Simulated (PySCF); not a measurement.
Donors bound to In(Cl)3. Gas-phase values, no solvent. One relaxed conformer stands for each flexible species; it need not be the lowest. Strings in code marks are SMILES.

The four lowest singlet excitations (Tamm–Dancoff). The numbers are results of PBE-D3(BJ)/def2-TZVP // B3LYP-D3(BJ)/def2-SVP in PySCF, not measurements. Excitations are Tamm–Dancoff values on a coarser integration grid. The basis has no diffuse functions, so Rydberg states are missing or too high.

| state | energy (eV) | wavelength (nm) | oscillator strength |
|---|---|---|---|
| S1 | 6.50 | 191 | 0.000 |
| S2 | 7.64 | 162 | 0.045 |
| S3 | 8.23 | 151 | 0.003 |
| S4 | 8.76 | 141 | 0.016 |

Which member gives these states?
A. `CN(C)C`
B. [In(Cl)3(NH3)]
C. `CO`
D. [In(Cl)3(N(CH3)3)]

C, `CO`
